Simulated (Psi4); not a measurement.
**UOMP2/def2-TZVP (density fitting for correlation) run of CH4N (SMILES [CH2]N)**

What is the vertical doublet–quartet gap of CH4N at UOMP2/def2-TZVP (density fitting for correlation)? 

Program for the calculation: Psi4 1.11.

3 further runs of the same task are left out: 3 set aside as unsound or not needed.

### 1 The structure to begin with

CH4N: 6 atoms, total charge 0, spin state doublet. SMILES: `[CH2]N`. The coordinates come from a PBE0-D4/def2-TZVP relaxation. This is one conformer, not always the lowest.

Bond lengths: C1–N2 1.386 Å, C1–H3 1.082 Å, C1–H4 1.082 Å, N2–H5 1.008 Å, N2–H6 1.008 Å. Angles: C1–N2–H5 115.5°, C1–N2–H6 115.5°, N2–C1–H3 116.9°, N2–C1–H4 116.8°, H5–N2–H6 111.4°, H3–C1–H4 118.6°.

### 2 A single-point energy at UOMP2/def2-TZVP (density fitting for correlation)

The input, ch4n.py:

```python
import psi4

psi4.set_memory('1600 MB')
psi4.set_num_threads(1)
psi4.set_output_file('psi4.out', False)

mol = psi4.geometry("""
0 2
C     -0.319900    -0.571400    -0.195400
N      0.368400     0.544400     0.254100
H     -1.285500    -0.763000     0.252600
H      0.275200    -1.412900    -0.523600
H      1.200400     0.778600    -0.264400
H     -0.196500     1.360300     0.430400
units angstrom
symmetry c1
no_reorient
no_com
""")

psi4.set_options({
    'basis': 'def2-TZVP',
    'reference': 'uhf',
    'puream': True,
    'e_convergence': 1e-09,
    'd_convergence': 1e-08,
    'scf_type': 'pk',
    'num_frozen_docc': 2,
    'maxiter': 200,
})

e_tot = psi4.energy("omp2")
print(f'omp2 energy: {e_tot:.10f} Eh')
for k, v in sorted(psi4.core.scalar_variables().items()):
    print(f'{k:45s} {v:18.10f}')
```

Started as:

```bash
$ python ch4n.py
```

psi4.out:

```text
[...]
  Running in c1 symmetry.
[...]
  Nuclear repulsion =   37.294117751154822
[...]
  Multiplicity = 2
[...]
  Nalpha       = 9
  Nbeta        = 8
[...]
    Number of basis functions: 86
[...]
   @UHF iter   1:   -94.54900993442109   -5.81853e-01   4.41022e-03 DIIS/ADIIS
[...]
   @UHF iter  14:   -94.63210815034067   -1.42251e-11   9.07830e-09 DIIS
[...]
   @S^2 Observed:                7.627648128E-01
[...]
    Orbital Energies [Eh]
    ---------------------
    Alpha Occupied:
       1A    -15.557612     2A    -11.238994     3A     -1.202556
       4A     -0.888802     5A     -0.695563     6A     -0.614123
       7A     -0.537920     8A     -0.526907     9A     -0.293300
    Alpha Virtual:
      10A      0.139031    11A      0.187768    12A      0.192696
      13A      0.248431    14A      0.286623    15A      0.344088
      16A      0.351890    17A      0.403686    18A      0.461581
      19A      0.509792    20A      0.536323    21A      0.595068
      22A      0.643063    23A      0.644353    24A      0.690059
      25A      0.736989    26A      0.745322    27A      0.939499
[...]
  @UHF Final Energy:   -94.63210815034067
   => Energetics <=
    Nuclear Repulsion Energy =             37.2941177511548219
    One-Electron Energy =                -201.2820682329751776
    Two-Electron Energy =                  69.3558423314796784
    Total Energy =                        -94.6321081503406702
  UHF NO Occupations:
  HONO-2 :    7  A 1.9981692
  HONO-1 :    8  A 1.9964431
[...]
 Multipole Moments:
 ------------------------------------------------------------------------------------
     Multipole            Electronic (a.u.)      Nuclear  (a.u.)        Total (a.u.)
 ------------------------------------------------------------------------------------
 L = 1.  Multiply by 2.5417464519 to convert [e a0] to [Debye]
 Dipole X            :         -1.1658643            1.2339912            0.0681268
 Dipole Y            :         -0.3086107            0.6527114            0.3441007
 Dipole Z            :         -1.0983880            0.9473197           -0.1510683
 Magnitude           :                                                    0.3819269
[...]
	Warning: cc_lambda option is changed to TRUE
	For this residual convergence, default PCG convergence is:     1.00e-07
[...]
	DF-SCS-MP2 Total Energy (a.u.)     :   -94.98865441939037
	DF-SOS-MP2 Total Energy (a.u.)     :   -94.98825392253804
[...]
	DF-SCS-OMP2 Total Energy (a.u.)    :   -94.99276821724015
	DF-SOS-OMP2 Total Energy (a.u.)    :   -94.96392314159803
	DF-SCS(N)-OMP2 Total Energy (a.u.) :   -94.77932077701243
[...]
	DF-OMP2 Total Energy (a.u.)        :   -94.99430764121337
[...]
```

It took 21 s on 1 thread of Intel Xeon Platinum 8488C (Sapphire Rapids), shared host; peak memory 0.3 GiB.

### 3 The quartet at the same level

The input, job.json:

```json
{
 "schema_name": "qcschema_input",
 "schema_version": 1,
 "molecule": {
  "schema_name": "qcschema_molecule",
  "schema_version": 2,
  "symbols": ["C", "N", "H", "H", "H", "H"],
  "geometry": [-0.60452339, -1.07978951, -0.36925248, 0.6961751, 1.0287669, 0.48017941, -2.42924293, -1.44186103, 0.47734482, 0.52005263, -2.66999404, -0.9894606, 2.26842724, 1.47134076, -0.49964359, -0.37133118, 2.57059445, 0.81333812],
  "molecular_charge": 0,
  "molecular_multiplicity": 4,
  "fix_symmetry": "c1",
  "fix_com": true,
  "fix_orientation": true
 },
 "driver": "energy",
 "model": {
  "method": "omp2",
  "basis": "def2-TZVP"
 },
 "keywords": {
  "reference": "uhf",
  "puream": true,
  "e_convergence": 1e-09,
  "d_convergence": 1e-08,
  "scf_type": "pk",
  "num_frozen_docc": 2,
  "maxiter": 200
 }
}
```

Started as:

```bash
$ psi4 --qcschema job.json -n 1 --memory 1600MB
```

stdout:

```text
[...]
  Running in c1 symmetry.
[...]
  Nuclear repulsion =   37.294117782314643
[...]
  Multiplicity = 4
[...]
  Nalpha       = 10
  Nbeta        = 7
[...]
    Number of basis functions: 86
[...]
   @UHF iter   1:   -94.16037165516256   -1.93215e-01   3.95503e-03 ADIIS/DIIS
[...]
   @UHF iter  39:   -94.23706846535147   -2.98428e-13   8.03300e-09 DIIS
[...]
   @S^2 Observed:                3.766991538E+00
[...]
    Orbital Energies [Eh]
    ---------------------
    Alpha Occupied:
       1A    -15.613822     2A    -11.355986     3A     -1.283879
       4A     -1.036345     5A     -0.811397     6A     -0.716069
       7A     -0.670174     8A     -0.607702     9A     -0.387191
      10A     -0.093100
    Alpha Virtual:
      11A      0.116246    12A      0.124042    13A      0.201910
      14A      0.239310    15A      0.290687    16A      0.304341
      17A      0.340151    18A      0.410786    19A      0.456157
      20A      0.499306    21A      0.506048    22A      0.546306
      23A      0.565443    24A      0.638536    25A      0.683034
[...]
  @UHF Final Energy:   -94.23706846535147
   => Energetics <=
    Nuclear Repulsion Energy =             37.2941177823146433
    One-Electron Energy =                -199.6732762743060334
    Two-Electron Energy =                  68.1420900266399343
    Total Energy =                        -94.2370684653514701
  UHF NO Occupations:
  HONO-2 :    8  A 1.0000000
  HONO-1 :    9  A 1.0000000
[...]
 Multipole Moments:
 ------------------------------------------------------------------------------------
     Multipole            Electronic (a.u.)      Nuclear  (a.u.)        Total (a.u.)
 ------------------------------------------------------------------------------------
 L = 1.  Multiply by 2.5417464519 to convert [e a0] to [Debye]
 Dipole X            :         -1.1152625            1.2339911            0.1187286
 Dipole Y            :         -0.2219844            0.6527114            0.4307270
 Dipole Z            :         -1.0766766            0.9473197           -0.1293568
 Magnitude           :                                                    0.4651402
[...]
	Warning: cc_lambda option is changed to TRUE
	For this residual convergence, default PCG convergence is:     1.00e-07
[...]
	DF-SCS-MP2 Total Energy (a.u.)     :   -94.58422414152732
	DF-SOS-MP2 Total Energy (a.u.)     :   -94.57998584280794
[...]
	DF-SCS-OMP2 Total Energy (a.u.)    :   -94.60054947411754
	DF-SOS-OMP2 Total Energy (a.u.)    :   -94.56489631298676
	DF-SCS(N)-OMP2 Total Energy (a.u.) :   -94.40553508965752
[...]
	DF-OMP2 Total Energy (a.u.)        :   -94.61392080994666
[...]
```

The result, in JSON:

```text
{
 "driver": "energy",
 "model": {
  "method": "omp2",
  "basis": "def2-TZVP"
 },
 "success": true,
 "return_result": -94.61392080994666,
 "properties": {
  "calcinfo_nbasis": 86,
  "calcinfo_nmo": 86,
  "calcinfo_nalpha": 10,
  "calcinfo_nbeta": 7,
  "calcinfo_natom": 6,
  "nuclear_repulsion_energy": 37.29411778231464,
  "return_energy": -94.61392080994666,
  "scf_one_electron_energy": -199.67327627430603,
  "scf_two_electron_energy": 68.14209002663993,
  "scf_dipole_moment": [0.1187286263115328, 0.43072697562638473, -0.12935683413043597],
  "scf_total_energy": -94.23706846535147,
  "scf_iterations": 39,
  "mp2_same_spin_correlation_energy": -0.09184967557110905,
  "mp2_opposite_spin_correlation_energy": -0.2637825980434453,
  "mp2_singles_energy": 0.0,
  "mp2_doubles_energy": -0.35563227361455435,
  "mp2_correlation_energy": -0.3556322736145603,
  "mp2_total_energy": -94.59270073896603
 }
}
```

Run time: 53 s. Hardware: 1 thread of Intel Xeon Platinum 8488C (Sapphire Rapids), shared host; peak memory 0.3 GiB.

### 4 Summary of results

At UOMP2/def2-TZVP (density fitting for correlation), 2 core orbitals frozen:

| quantity | value |
| --- | --- |
| doublet: total energy | -94.99431 Eh |
| doublet: HOMO energy (Hartree–Fock orbitals) (highest over α and β) | -7.98 eV |
| doublet: LUMO energy (Hartree–Fock orbitals) (lowest over α and β) | 3.78 eV |
| doublet: correlation energy (2 core orbitals frozen) | -362.2 mEh |
| doublet: ⟨S²⟩ of the reference determinant | 0.763 |
| quartet: total energy | -94.61392 Eh |
| quartet: HOMO energy (Hartree–Fock orbitals) (highest over α and β) | -2.53 eV |
| quartet: correlation energy (2 core orbitals frozen) | -376.9 mEh |
| quartet: ⟨S²⟩ of the reference determinant | 3.767 |
| vertical energy of the quartet above the doublet | 10.351 eV |

In words: At this shape the quartet lies 10.35 eV (999 kJ/mol) above the doublet.
